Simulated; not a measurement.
Molecule: acetone, C$_{3}$H$_{6}$O, charge 0, multiplicity 1. SMILES: CC(C)=O
Geometry: optimised at B3LYP-D3(BJ)/def2-TZVP.

Wanted: enthalpy of formation at 298 K, in kcal/mol. Set-up: valence correlation only; LANL2DZ all-electron up to Ne; six Cartesian d functions in 6-31G* and its kin unless marked 5d; 6-311+G** with 5d; no dispersion term unless named; UHF or UKS for open shells; non-relativistic; spin-orbit terms left out. CBS marks a two-point X^-3 extrapolation of the correlation energy; Hartree-Fock from the larger set. [CCSD(T)-MP2]/basis is that difference in the basis named. First-principles rows: single points at B3LYP-D3(BJ) geometries, with unscaled harmonic terms from B3LYP/6-31G* at its own minima, enthalpies of formation by atomisation with measured atoms.

Measured values: Active Thermochemical Tables 1.112 (ions: stationary electron), as tabulated in the package chemicals; they hold spin-orbit and core effects, anharmonicity. 

Value to compare with, the measured value: -51.6 kcal/mol.

```
level                                              program  enthalpy of formation at 298 K (kcal/mol)   error
-------------------------------------------------  -------  -----------------------------------------  ------
PBE/STO-3G                                         unnamed                                     -225.4  -173.8
PBE/3-21G                                          unnamed                                      -60.6    -9.0
PBE/LANL2DZ                                        unnamed                                      -42.1     9.5
PBE/6-31G*                                         unnamed                                      -76.2   -24.6
PBE/def2-SVP                                       unnamed                                      -80.4   -28.8
PBE/6-311+G**                                      unnamed                                      -67.7   -16.1
PBE/def2-TZVPD                                     unnamed                                      -71.5   -19.9
RI-MP2/CBS(cc-pVTZ,cc-pVQZ)+[CCSD(T)-MP2]/cc-pVTZ  unnamed                                      -50.4     1.2
```

Among the 6 habitual levels, PBE/STO-3G lies farthest from the measured value (-173.8 kcal/mol); 1 of 6 lie above it, and their mean absolute error is 43.6 kcal/mol, the median 20.4. One case shows no general order.

The sets are all those run for this method; runs whose electronic state is in doubt are left out.
